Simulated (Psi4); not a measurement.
**SiNH4O (SMILES N[SiH]O): UB2PLYP/6-311+G(d,p) (density fitting for correlation)**

Aim: the vertical ionisation energy of SiNH4O at UB2PLYP/6-311+G** (density fitting for correlation), from 2 runs. 

The calculation is run with Psi4 1.11.

5 further runs of the same task are left out: 4 that didn't finish, 1 set aside as unsound or not needed. Runs told in other sessions of the task aren't counted.

## (1) The system as given

The species is SiNH4O (7 atoms), meant as a doublet with charge 0. As SMILES, `N[SiH]O`. The coordinates come from a PBE0-D4/def2-TZVP relaxation. This is one conformer, not always the lowest.

Bond lengths: N1–Si2 1.723 Å, Si2–O3 1.649 Å, N1–H4 1.008 Å, N1–H5 1.009 Å, Si2–H6 1.500 Å, O3–H7 0.961 Å. Angles: N1–Si2–O3 109.4°, N1–Si2–H6 104.3°, O3–Si2–H6 112.7°, Si2–N1–H4 120.5°, Si2–N1–H5 118.7°, Si2–O3–H7 115.8°, H4–N1–H5 110.8°.

## (2) The energy at UB2PLYP/6-311+G(d,p) (density fitting for correlation)

Input file h4nosi.in:

```
memory 2200 mb

molecule mol {
  0 2
  N     -0.694900     0.548300    -0.575200
  Si     0.293100     0.159000     0.781300
  O      1.622900    -0.672400     0.270300
  H     -0.355900     1.168100    -1.294800
  H     -1.685800     0.673200    -0.432900
  H     -0.599100    -0.661900     1.664700
  H      1.480900    -1.282400    -0.459000
  symmetry c1
}

set {
  basis                6-311+G**
  reference            uks
  puream               true
  e_convergence        1e-09
  d_convergence        1e-08
  scf_type             pk
  dft_radial_points    99
  dft_spherical_points 590
  num_frozen_docc      7
  maxiter              100
}

result = energy("b2plyp")
print_variables()
```

On the command line:

```console
psi4 -n 1 h4nosi.in h4nosi.out
```

h4nosi.out, shortened:

```text
[...]
  Running in c1 symmetry.
[...]
  Nuclear repulsion =  111.033668793337753
[...]
  Multiplicity = 2
[...]
  Nalpha       = 17
  Nbeta        = 16
[...]
    Number of basis functions: 98
[...]
   @UKS iter   1:  -421.24553565594425   -4.00015e-01   9.10806e-03 DIIS/ADIIS
[...]
   @UKS iter  13:  -421.54530325217939   -6.65068e-12   4.11512e-09 DIIS
[...]
   @S^2 Observed:                7.528403749E-01
[...]
    Orbital Energies [Eh]
    ---------------------
    Alpha Occupied:
       1A    -67.248746     2A    -19.723154     3A    -14.828626
       4A     -5.650538     5A     -3.908625     6A     -3.904198
       7A     -3.902841     8A     -1.148763     9A     -0.986080
      10A     -0.643516    11A     -0.579817    12A     -0.560930
      13A     -0.462273    14A     -0.443593    15A     -0.401801
      16A     -0.368839    17A     -0.242318
    Alpha Virtual:
      18A      0.019438    19A      0.033152    20A      0.048768
      21A      0.058916    22A      0.106730    23A      0.111077
      24A      0.130415    25A      0.140348    26A      0.159559
[...]
  @UKS Final Energy:  -421.54530325217939
   => Energetics <=
    Nuclear Repulsion Energy =            111.0336687933377533
    One-Electron Energy =                -802.5078686547261668
    Two-Electron Energy =                 288.0907591131215213
    DFT Exchange-Correlation Energy =     -18.1618625039124346
    Empirical Dispersion Energy =           0.0000000000000000
    VV10 Nonlocal Energy =                  0.0000000000000000
    Total Energy =                       -421.5453032521793943
  UHF NO Occupations:
  HONO-2 :   15  A 1.9996748
  HONO-1 :   16  A 1.9990518
[...]
 Multipole Moments:
 ------------------------------------------------------------------------------------
     Multipole            Electronic (a.u.)      Nuclear  (a.u.)        Total (a.u.)
 ------------------------------------------------------------------------------------
 L = 1.  Multiply by 2.5417464519 to convert [e a0] to [Debye]
 Dipole X            :          1.7962026           -2.4866306           -0.6904280
 Dipole Y            :          0.3850653           -0.1750498            0.2100156
 Dipole Z            :          0.9576250           -1.5405283           -0.5829033
 Magnitude           :                                                    0.9276710
[...]
```

Wall time 18 s (1 thread of Intel Xeon 6975P-C (Granite Rapids), shared host); peak memory 0.86 GiB.

## (3) The singlet cation at the same level

Input file h4nosi.py:

```python
import psi4

psi4.set_memory('2200 MB')
psi4.set_num_threads(1)
psi4.core.set_output_file('output.dat', False)

geom = psi4.geometry("""
1 1
N     -1.31317068     1.03613683    -1.08697047
Si     0.55387873     0.30046645     1.47644302
O      3.06683653    -1.27065185     0.51079297
H     -0.67255353     2.20738909    -2.44681739
H     -3.18570030     1.27216363    -0.81806244
H     -1.13213492    -1.25080972     3.14582708
H      2.79849542    -2.42338478    -0.86738429
units bohr
symmetry c1
no_reorient
no_com
""")

options = {'basis': '6-311+G**', 'reference': 'rks', 'puream': True, 'e_convergence': 1e-09, 'd_convergence': 1e-08, 'scf_type': 'pk', 'dft_radial_points': 99, 'dft_spherical_points': 590, 'num_frozen_docc': 7}
psi4.set_options(options)

e_tot = psi4.energy('B2PLYP')
print('E =', round(e_tot, 9))
```

On the command line:

```console
python h4nosi.py
```

output.dat, shortened:

```text
[...]
  Running in c1 symmetry.
[...]
  Nuclear repulsion =  111.033668838006434
[...]
  Multiplicity = 1
[...]
  Nalpha       = 16
  Nbeta        = 16
[...]
    Number of basis functions: 98
[...]
   @RKS iter   1:  -420.98061645991896   -1.35095e-01   8.62190e-03 DIIS/ADIIS
[...]
   @RKS iter  12:  -421.25867679355332   -6.02540e-12   4.23871e-09 DIIS
[...]
    Orbital Energies [Eh]
    ---------------------
    Doubly Occupied:
       1A    -67.557429     2A    -19.958448     3A    -15.089554
       4A     -5.954205     5A     -4.211678     6A     -4.207351
       7A     -4.206357     8A     -1.377810     9A     -1.227396
      10A     -0.879192    11A     -0.817907    12A     -0.798283
      13A     -0.702614    14A     -0.670120    15A     -0.630541
      16A     -0.591689
[...]
  @RKS Final Energy:  -421.25867679355332
   => Energetics <=
    Nuclear Repulsion Energy =            111.0336688380064345
    One-Electron Energy =                -793.9178939150538099
    Two-Electron Energy =                 279.6326446716662417
    DFT Exchange-Correlation Energy =     -18.0070963881721440
    Empirical Dispersion Energy =           0.0000000000000000
    VV10 Nonlocal Energy =                  0.0000000000000000
    Total Energy =                       -421.2586767935533203
[...]
 Multipole Moments:
 ------------------------------------------------------------------------------------
     Multipole            Electronic (a.u.)      Nuclear  (a.u.)        Total (a.u.)
 ------------------------------------------------------------------------------------
 L = 1.  Multiply by 2.5417464519 to convert [e a0] to [Debye]
 Dipole X            :        -21.2069254           20.9049064           -0.3020190
 Dipole Y            :         -0.3221023            1.0996315            0.7775292
 Dipole Z            :        -15.5152329           16.1613157            0.6460828
 Magnitude           :                                                    1.0550783
[...]
```

The script printed:

```text
E = -421.418700925
```

It took 11 s on 1 thread of Intel Xeon 6975P-C (Granite Rapids), shared host; peak memory 0.85 GiB.

## (4) What came out

At UB2PLYP/6-311+G** (density fitting for correlation), 7 core orbitals frozen:

```
                                                                quantity          value
                                            doublet SiNH4O: total energy  -421.70197 Eh
doublet SiNH4O: HOMO energy (SCF part's orbitals) (highest over α and β)       -6.59 eV
 doublet SiNH4O: LUMO energy (SCF part's orbitals) (lowest over α and β)       -0.70 eV
                                                    doublet SiNH4O: ⟨S²⟩          0.753
                                            singlet cation: total energy  -421.41870 Eh
                       singlet cation: HOMO energy (SCF part's orbitals)      -16.10 eV
                       singlet cation: LUMO energy (SCF part's orbitals)       -8.89 eV
                     singlet cation: HOMO–LUMO gap (SCF part's orbitals)        7.22 eV
                      vertical ionisation energy (to the singlet cation)       7.708 eV
```

**Reading.** The vertical ionisation energy comes to 7.71 eV (744 kJ/mol). With no_com the log's rotational constants are taken about the origin, not the centre of mass, so they aren't the molecule's.
